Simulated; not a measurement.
Species: C$_{6}$H$_{11}$ (charge 0, doublet). It need not be the lowest isomer of its formula. SMILES: [CH]1C[C@@H](C)CC1
Structure (B3LYP-D3(BJ)/def2-TZVP minimum search):
```
C
H 1 1.0961
C 1 1.5210 2 108.78
H 3 1.0923 1 111.37 2 -59.92
H 3 1.0923 4 107.72 1 -122.42
H 3 1.0934 4 107.80 5 -116.05
C 1 1.5375 2 107.78 3 -124.68
H 7 1.0910 1 112.69 2 46.77
H 7 1.0947 8 107.47 1 -120.22
C 7 1.5397 8 113.32 9 -121.32
H 10 1.0948 7 112.92 8 84.64
H 10 1.1010 11 105.68 7 120.77
C 10 1.4941 11 113.28 12 122.01
H 13 1.0809 10 124.22 11 -46.50
C 13 1.4914 14 124.38 10 -179.93
H 15 1.0951 13 113.57 14 -45.26
H 15 1.1026 16 105.70 13 -122.35
```
Charge 0, spin multiplicity 2.


Property: enthalpy of formation at 298 K (from the atomisation energy, B3LYP-D3(BJ)/def2-TZVP harmonic zero-point and thermal terms from the program, and the atoms' enthalpies of formation in the G2/97 table; no spin-orbit terms, and no core term in the frozen-core levels), in eV. Cores are frozen in the correlated levels unless marked. UHF or UKS for open shells. No spin-orbit coupling. Non-relativistic unless marked X2C. The coupled-cluster limit lacks core correlation, which all-electron functionals hold. CBS(X,Y): correlation extrapolated as X^-3; Hartree-Fock from the larger set. [CCSD(T)-MP2]/basis is that difference in the basis named.

| level | program | enthalpy of formation at 298 K (eV) | minus last row |
|---|---|---|---|
| HF/6-31G* | unnamed code | 18.01 | 17.08 |
| PBE/def2-TZVPD | unnamed code | -0.34 | -1.27 |
| r2SCAN-D3(BJ)/def2-TZVPD | unnamed code + dftd3 | 0.51 | -0.42 |
| B3LYP-D3(BJ)/def2-TZVPD | unnamed code + dftd3 | 0.79 | -0.14 |
| B3LYP/def2-TZVPD | unnamed code | 1.44 | 0.51 |
| r2SCANh-D4/def2-TZVPD | unnamed code + dftd4 | 0.76 | -0.17 |
| CAM-B3LYP/def2-TZVPD | unnamed code | 0.84 | -0.09 |
| PBE-QIDH/def2-TZVPD | unnamed code | 0.90 | -0.03 |
| MP2/STO-3G | unnamed code | -1.98 | -2.91 |
| MP2/6-31G | unnamed code | 9.70 | 8.77 |
| CCSD/cc-pVDZ | unnamed code | 6.22 | 5.29 |
| CCSD(T)/6-31G | unnamed code | 9.68 | 8.75 |
| CCSD(T)/cc-pwCVTZ | unnamed code | 2.43 | 1.50 |
| X2C-CCSD(T)/cc-pVTZ-DK | unnamed code | 2.51 | 1.58 |
| RI-MP2/CBS(cc-pVTZ,cc-pVQZ)+[CCSD(T)-MP2]/cc-pVTZ | unnamed code | 0.93 | 0.00 |
